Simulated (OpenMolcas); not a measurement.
# NH2 (SMILES [NH2]): a chain of runs

Wanted: a series of 9 runs (ROHF/3-21G, CASSCF(7,6)/3-21G, CASPT2(7,6)/3-21G, CASPT2[IPEA 0](7,6)/3-21G, SC-NEVPT2(7,6)/3-21G, PC-NEVPT2(7,6)/3-21G, MC-PDFT[tPBE](7,6)/3-21G, MRCI(7,6)/3-21G, and more) of NH2. 

Program for the calculation: OpenMolcas 26.06.

### Step 1. The molecule

NH2 has 3 atoms, charge 0, and is taken as a doublet. SMILES: `[NH2]`. The N1–H2 distance was set to 1.521 Å, away from the relaxed value. At this shape a bond of the SMILES string is far longer than usual.

Bond lengths: N1–H3 1.014 Å. A long bond or contact: N1–H2 1.521 Å.

### Step 2. A single-point energy at ROHF/3-21G (run 1)

step1.input

```
* H2N Hartree-Fock

&GATEWAY
 BasLib=$CurrDir
 Coord
 3
 angstrom
 N        0.382979      -0.683440       0.139765
 H        0.155580       0.820260       0.174790
 H       -0.386961      -1.139270      -0.337895
 Basis=3-21G
 Group=NoSym

&SEWARD

&SCF
 UHF
 Spin=2
 PrOrbitals=1 1

&RASSCF
 FileOrb=$Project.UnaOrb
 Spin=2
 Nactel=1 0 0
 Inactive=4
 Ras2=1
 OutOrbitals=Canonical
 OrbListing=Nothing
```

The basis set 3-21G is read from a file made from the Basis Set Exchange's data (not shown).

The run is started by

```console
$ export MOLCAS_MEM=1860
$ pymolcas step1.input > step1.log
```

The log of the run (excerpt; [...] marks lines left out):

```text
--- Start Module: gateway ---
[...]
--- Stop Module: gateway /rc=_RC_ALL_IS_WELL_ ---
[...]
      Basis functions           13
[...]
--- Start Module: scf ---
[...]
       Convergence after  23 Iterations
[...]
::    Total SCF energy                                -55.1768027309
[...]
      Total spin, S                                     0.6845969279
[...]
--- Stop Module: scf /rc=_RC_ALL_IS_WELL_ ---
--- Start Module: rasscf ---
[...]
      Number of active orbitals                  1
[...]
      Spin quantum number                      0.5
[...]
      Active orbitals                            1
[...]
      Number of CSFs                             1
[...]
      Number of root(s) required                 1
[...]
      Convergence after 10 iterations
[...]
      printout of CI-coefficients larger than  0.05 for root  1
      energy=     -55.161354
      conf/sym  1     Coeff  Weight
             1  u   1.00000 1.00000
      Natural orbitals and occupation numbers for root  1
      sym 1:   1.000000
      ************************************************************************************************************************
      *                                                    Final results                                                     *
[...]
::    RASSCF root number  1 Total energy:    -55.16135381
[...]
      Total electronic charge=    9.000000
      Total            charge=   -0.000000
[...]
      Dipole Moment (debye):
      Origin of the operator (angstrom)=    0.3202   -0.6175    0.1119
                   X= -1.6778E+00               Y=  4.1437E-01               Z= -8.8958E-01           Total=  1.9437E+00
      Quadrupole Moment (debye*angstrom):
[...]
--- Stop Module: rasscf /rc=_RC_ALL_IS_WELL_ ---
[...]
```

Run time: 1.9 s. Hardware: 1 thread of Intel Xeon 6975P-C (Granite Rapids), shared host; peak memory 0.37 GiB.

### Step 3. The energy at CASSCF(7,6)/3-21G (run 2)

step2.input

```
* H2N CASSCF

&GATEWAY
 BASLIB=$CurrDir
 COORD
 3
 angstrom
 N        0.382979      -0.683440       0.139765
 H        0.155580       0.820260       0.174790
 H       -0.386961      -1.139270      -0.337895
 BASIS=3-21G
 GROUP=NoSym

&SEWARD

&RASSCF
 FILEORB=$CurrDir/step1.RasOrb
 SPIN=2
 NACTEL=7 0 0
 INACTIVE=1
 RAS2=6
 ORBLISTING=Nothing
```

The basis set 3-21G is read from a file made from the Basis Set Exchange's data (not shown).

The run is started by

```console
$ export MOLCAS_MEM=1860
$ pymolcas step2.input > step2.log
```

The log of the run (excerpt; [...] marks lines left out):

```text
--- Start Module: gateway ---
[...]
--- Stop Module: gateway /rc=_RC_ALL_IS_WELL_ ---
--- Start Module: seward ---
[...]
      Basis functions           13
--- Stop Module: seward /rc=_RC_ALL_IS_WELL_ ---
--- Start Module: rasscf ---
[...]
      Number of active orbitals                  6
[...]
      Spin quantum number                      0.5
[...]
      Active orbitals                            6
[...]
      Number of CSFs                           210
[...]
      Number of root(s) required                 1
[...]
      Convergence after 10 iterations
[...]
      printout of CI-coefficients larger than  0.05 for root  1
      energy=     -55.238692
      conf/sym  111111     Coeff  Weight
             1  222u00   0.95627 0.91445
             5  22udu0   0.09882 0.00977
             6  22uud0   0.05663 0.00321
            32  220u20   0.23633 0.05585
            61  202u02   0.09591 0.00920
      Natural orbitals and occupation numbers for root  1
      sym 1:   1.996387   1.975308   1.870475   1.000000   0.131651   0.026179
      ************************************************************************************************************************
      *                                                    Final results                                                     *
[...]
::    RASSCF root number  1 Total energy:    -55.23869207
[...]
      Total electronic charge=    9.000000
      Total            charge=   -0.000000
[...]
      Dipole Moment (debye):
      Origin of the operator (angstrom)=    0.3202   -0.6175    0.1119
                   X= -1.5442E+00               Y=  1.5389E-01               Z= -8.4318E-01           Total=  1.7661E+00
      Quadrupole Moment (debye*angstrom):
[...]
--- Stop Module: rasscf /rc=_RC_ALL_IS_WELL_ ---
[...]
```

Wall time 1.7 s (1 thread of Intel Xeon 6975P-C (Granite Rapids), shared host); peak memory 0.37 GiB.

Runs 3 to 8 aren't shown in full; the table further down has their settings and results.

### Step 4. A single-point energy at MRACPF(7,6)/3-21G (run 9)

step9.inp

```
* H2N MR-ACPF

&GATEWAY
 BASLIB = $CurrDir
 COORD
 3
 angstrom
 N        0.382979      -0.683440       0.139765
 H        0.155580       0.820260       0.174790
 H       -0.386961      -1.139270      -0.337895
 BASIS = 3-21G
 GROUP = NoSym

&SEWARD

&RASSCF
 FILEORB = $CurrDir/step2.RasOrb
 SPIN = 2
 NACTEL = 7 0 0
 INACTIVE = 1
 RAS2 = 6
 ORBLISTING = Nothing

&MOTRA
 LUMORB
 FROZEN = 1

&GUGA
 ELECTRONS = 7
 SPIN = 2
 INACTIVE = 0
 ACTIVE = 6
 CIALL = 1

&MRCI
 ACPF
```

The basis set 3-21G is read from a file made from the Basis Set Exchange's data (not shown).

The run is started by

```console
$ export MOLCAS_MEM=1860
$ pymolcas step9.inp > step9.log
```

The log of the run (excerpt; [...] marks lines left out):

```text
--- Start Module: gateway ---
[...]
--- Stop Module: gateway /rc=_RC_ALL_IS_WELL_ ---
[...]
      Basis functions           13
[...]
      Number of active orbitals                  6
[...]
      Spin quantum number                      0.5
[...]
      Active orbitals                            6
[...]
      Number of CSFs                           210
[...]
      Number of root(s) required                 1
[...]
      Convergence after  6 iterations
[...]
      printout of CI-coefficients larger than  0.05 for root  1
      energy=     -55.238692
      conf/sym  111111     Coeff  Weight
             1  222u00  -0.95627 0.91446
             5  22udu0  -0.09882 0.00976
             6  22uud0  -0.05663 0.00321
            32  220u20  -0.23632 0.05585
            61  202u02  -0.09590 0.00920
      Natural orbitals and occupation numbers for root  1
      sym 1:   1.996388   1.975312   1.870480   1.000000   0.131645   0.026175
      ************************************************************************************************************************
      *                                                    Final results                                                     *
[...]
::    RASSCF root number  1 Total energy:    -55.23869207
[...]
      Dipole Moment (debye):
      Origin of the operator (angstrom)=    0.3202   -0.6175    0.1119
                   X= -1.5443E+00               Y=  1.5386E-01               Z= -8.4325E-01           Total=  1.7662E+00
      Quadrupole Moment (debye*angstrom):
[...]
      *** WARNING: Default frozen orbitals is overwritten by user input.
      *** Default values:   1
[...]
--- Start Module: guga ---
[...]
--- Stop Module: guga /rc=_RC_ALL_IS_WELL_ ---
--- Start Module: mrci ---
[...]
       USE THE DEFAULT ACPF G-VALUE GFAC=  0.28571428571428570
[...]
    MR ACPF CALCULATION.
[...]
            REFERENCE CI ENERGY:   -55.23869207
[...]
        ACPF CORRELATION ENERGY:    -0.04732726
                    ACPF ENERGY:   -55.28601933
[...]
      Total electronic charge=    9.000000
      Total            charge=    0.000000
[...]
  ACPF State   1     Total energy:    -55.28601933
[...]
--- Stop Module: mrci /rc=_RC_ALL_IS_WELL_ ---
[...]
```

It took 1.6 s on 1 thread of Intel Xeon 6975P-C (Granite Rapids), shared host; peak memory 0.37 GiB.

### Step 5. The series

| run | level | active rule | inactive | energy (Eh) | dipole moment (D) of the reference | wall time |
| --- | --- | --- | --- | --- | --- | --- |
| 1 | ROHF/3-21G | – | – | -55.161354 | 1.94 | 1.9 s |
| 2 | CASSCF(7,6)/3-21G | full valence | 1 | -55.238692 | 1.77 | 1.7 s |
| 3 | CASPT2(7,6)/3-21G | full valence | 1 | -55.280325 | 1.77 | 1.7 s |
| 4 | CASPT2[IPEA 0](7,6)/3-21G | full valence | 1 | -55.281141 | 1.77 | 1.5 s |
| 5 | SC-NEVPT2(7,6)/3-21G | full valence | 1 | -55.277538 | 1.77 | 1.4 s |
| 6 | PC-NEVPT2(7,6)/3-21G | full valence | 1 | -55.278284 | 1.77 | 1.4 s |
| 7 | MC-PDFT[tPBE](7,6)/3-21G | full valence | 1 | -55.409756 | 1.77 | 1.3 s |
| 8 | MRCI(7,6)/3-21G | full valence | 1 | -55.285514 | 1.77 | 1.5 s |
| 9 | MRACPF(7,6)/3-21G | full valence | 1 | -55.286019 | 1.77 | 1.6 s |

### Step 6. Results

```
                                                quantity         value
                  run 9, MRACPF(7,6)/3-21G: total energy  -55.28602 Eh
run 9, MRACPF(7,6)/3-21G: dipole moment (CASSCF density)        1.77 D
```

**Reading.** Below the ROHF energy at the same shape and in the same basis (3-21G): CASSCF(7,6) -77.3 mEh; CASPT2(7,6) -119.0 mEh; CASPT2[IPEA 0](7,6) -119.8 mEh; SC-NEVPT2(7,6) -116.2 mEh; PC-NEVPT2(7,6) -116.9 mEh; MRCI(7,6) -124.2 mEh. Active-space methods hold only the correlation inside their space unless a perturbation or CI step follows. All runs together took 14 s, the longest 1.9 s.
